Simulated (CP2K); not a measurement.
# AM1 run of SiH2OF (SMILES O[SiH]F)

What is the energy change on altering one bond length of SiH2OF at AM1? 

The results are computed with CP2K 2026.2.

1 further run of the same task is left out (it didn't finish).

## Step 1: The molecule

The species is SiH2OF (5 atoms), meant as a doublet with charge 0. SMILES: `O[SiH]F`. The coordinates come from a PBE0-D4/def2-TZVP relaxation. This is one conformer, not always the lowest.

Bond lengths: O1–Si2 1.636 Å, Si2–F3 1.603 Å, O1–H4 0.959 Å, Si2–H5 1.490 Å. Angles: O1–Si2–F3 110.5°, O1–Si2–H5 105.3°, F3–Si2–H5 107.6°, Si2–O1–H4 119.2°.

## Step 2: A single-point energy at AM1

File run.inp:

```
&GLOBAL
    PROJECT run
    RUN_TYPE ENERGY
    PRINT_LEVEL MEDIUM
&END GLOBAL

&FORCE_EVAL
    METHOD QS
    &DFT
        CHARGE 0
        MULTIPLICITY 2
        UNRESTRICTED_KOHN_SHAM T
        &QS
            METHOD AM1
            EPS_DEFAULT 1.0E-10
            &SE
                &COULOMB
                    CUTOFF [angstrom] 50
                    RC_RANGE [angstrom] 0
                &END COULOMB
                &EXCHANGE
                    CUTOFF [angstrom] 50
                    RC_RANGE [angstrom] 0
                &END EXCHANGE
            &END SE
        &END QS
        ! isolated system
        &POISSON
            PERIODIC NONE
            POISSON_SOLVER ANALYTIC
        &END POISSON
        ! SCF settings
        &SCF
            SCF_GUESS ATOMIC
            EPS_SCF 1.0E-06
            MAX_SCF 50
            &OT ON
                MINIMIZER CG
                PRECONDITIONER FULL_SINGLE_INVERSE
            &END OT
            &OUTER_SCF
                EPS_SCF 1.0E-06
                MAX_SCF 5
            &END OUTER_SCF
        &END SCF
        ! extra output
        &PRINT
            &MOMENTS
                PERIODIC F
                REFERENCE COM
                MAX_MOMENT 1
            &END MOMENTS
            &MO_CUBES
                NLUMO 5
                NHOMO -1
                WRITE_CUBE F
            &END MO_CUBES
            &HIRSHFELD OFF
            &END HIRSHFELD
        &END PRINT
    &END DFT
    &SUBSYS
        ! box in angstrom
        &CELL
            ABC [angstrom] 15.3 14.5 12.8
            PERIODIC NONE
        &END CELL
        &COORD
            UNIT bohr
            O     -1.1625595    -1.6716517    -0.5221313
            Si     0.5364932     0.4643057     0.9318240
            F      0.3911733     3.1114341    -0.5349815
            H     -2.9564765    -1.4458295    -0.6387274
            H      3.1913695    -0.4584476     0.7642052
        &END COORD
        &TOPOLOGY
            &CENTER_COORDINATES
            &END CENTER_COORDINATES
        &END TOPOLOGY
    &END SUBSYS
&END FORCE_EVAL
```

Run with:

```console
$ OMP_NUM_THREADS=1 cp2k.psmp run.inp > run.out
```

What it wrote:

```text
CP2K| version string:                                       CP2K version 2026.2
[...]
 GLOBAL| Method name                                                        CP2K
[...]
 GLOBAL| Run type                                                         ENERGY
[...]
                             - Atoms:                                          5
[...]
                             - Spherical basis functions:                     14
[...]
 Number of electrons:                                                         10
[...]
     1 OT CG       0.80E-01    0.0     0.23118729       -31.1888310143 -3.12E+01
[...]
    44 OT CG       0.18E+00    0.0     0.00000097       -33.7681238731 -6.99E-11
  *** SCF run converged in    44 steps ***
  Core-core repulsion energy [eV]:                            829.47943958066412
  Core Hamiltonian energy [eV]:                             -1555.31565367516646
  Two-electron integral energy [eV]:                         -386.08233346502652
  Electronic energy [eV]:                                   -1748.35682040767983
  Total energy [eV]:                                         -918.87738082701560
  Atomic reference energy [eV]:                               912.80551699020100
  Heat of formation [kcal/mol]:                              -140.02051753144244
[...]
 SE_DIPOLE| Moment [Debye]          1.36707873       0.04300057      -1.72361014
 SE_DIPOLE| Derivative [a.u.]       0.00000000       0.00000000       0.00000000
 *** WARNING in qs_scf_post_se.F:140 :: Printing of MO cube files not ***
 *** implemented for Semi-Empirical method.                           ***
 ENERGY| Total FORCE_EVAL ( QS ) energy [hartree]            -33.768123873112827
[...]
```

Wall time 0.8 s (1 thread of Arm Neoverse V2, shared host).

## Step 3: The distorted shape at the same level

File calc.inp:

```
&GLOBAL
    PROJECT calc
    RUN_TYPE ENERGY
    PRINT_LEVEL MEDIUM
&END GLOBAL
&FORCE_EVAL
    METHOD QS
    &DFT
        MULTIPLICITY 2
        UNRESTRICTED_KOHN_SHAM T
        ! Quickstep
        &QS
            METHOD AM1
            EPS_DEFAULT 1.0E-10
            &SE
                &COULOMB
                    CUTOFF [angstrom] 50
                    RC_RANGE [angstrom] 0
                &END COULOMB
                &EXCHANGE
                    CUTOFF [angstrom] 50
                    RC_RANGE [angstrom] 0
                &END EXCHANGE
            &END SE
        &END QS
        ! cluster boundary conditions
        &POISSON
            PERIODIC NONE
            POISSON_SOLVER ANALYTIC
        &END POISSON
        &SCF
            SCF_GUESS ATOMIC
            EPS_SCF 1.0E-06
            MAX_SCF 50
            &OT
                MINIMIZER CG
                PRECONDITIONER FULL_SINGLE_INVERSE
            &END OT
            &OUTER_SCF
                EPS_SCF 1.0E-06
                MAX_SCF 5
            &END OUTER_SCF
        &END SCF
        ! extra output
        &PRINT
            &MOMENTS
                PERIODIC F
                REFERENCE COM
                MAX_MOMENT 1
            &END MOMENTS
            &MO_CUBES
                NLUMO 5
                NHOMO -1
                WRITE_CUBE F
            &END MO_CUBES
            &HIRSHFELD OFF
            &END HIRSHFELD
        &END PRINT
    &END DFT
    &SUBSYS
        &CELL
            ABC 15.3 16.2 13.7
            PERIODIC NONE
        &END CELL
        &COORD
            UNIT bohr
            O     -0.9881756    -4.8481925     1.2380276
            Si     0.7108772    -2.7122351     2.6919829
            F      0.3911733     3.1114341    -0.5349815
            H     -2.7820926    -4.6223703     1.1214315
            H      3.3657534    -3.6349884     2.5243642
        &END COORD
        &TOPOLOGY
            &CENTER_COORDINATES
            &END CENTER_COORDINATES
        &END TOPOLOGY
    &END SUBSYS
&END FORCE_EVAL
```

Run with:

```console
$ OMP_NUM_THREADS=1 cp2k.psmp -i calc.inp > calc.out 2>&1
```

What it wrote:

```text
CP2K| version string:                                       CP2K version 2026.2
[...]
 GLOBAL| Method name                                                        CP2K
[...]
 GLOBAL| Run type                                                         ENERGY
[...]
                             - Atoms:                                          5
[...]
                             - Spherical basis functions:                     14
[...]
 Number of electrons:                                                         10
[...]
     1 OT CG       0.80E-01    0.0     0.21250139       -31.4136508937 -3.14E+01
[...]
    46 OT CG       0.46E+00    0.0     0.00000098       -33.5498550576 -7.02E-11
  *** SCF run converged in    46 steps ***
  Core-core repulsion energy [eV]:                            623.20537320637641
  Core Hamiltonian energy [eV]:                             -1508.11681237724929
  Two-electron integral energy [eV]:                          -56.05309026589866
  Electronic energy [eV]:                                   -1536.14335751019871
  Total energy [eV]:                                         -912.93798430382208
  Atomic reference energy [eV]:                               912.80551699020100
  Heat of formation [kcal/mol]:                                -3.05476906395248
[...]
 SE_DIPOLE| Moment [Debye]          1.33602426      -0.41335349      -0.01256922
 SE_DIPOLE| Derivative [a.u.]       0.00000000       0.00000000       0.00000000
 *** WARNING in qs_scf_post_se.F:140 :: Printing of MO cube files not ***
 *** implemented for Semi-Empirical method.                           ***
 ENERGY| Total FORCE_EVAL ( QS ) energy [hartree]            -33.549855057586839
[...]
```

Wall time 2 s (1 thread of Arm Neoverse V2, shared host).

## Step 4: What came out

At AM1:

| quantity | value |
| --- | --- |
| first shape: total energy | -33.76812 Eh |
| first shape: dipole moment | 2.20 D |
| first shape: heat of formation | -140.0 kcal/mol |
| distorted shape: total energy | -33.54986 Eh |
| distorted shape: dipole moment | 1.40 D |
| distorted shape: heat of formation | -3.1 kcal/mol |
| energy change with the Si2–F3 bond stretched from 1.603 to 3.527 Å | 5.939 eV |

What this shows: With the Si2–F3 bond stretched from 1.603 to 3.527 Å the energy rises by 5.94 eV (573 kJ/mol). The first shape isn't relaxed at this level, so the change isn't measured from a minimum.
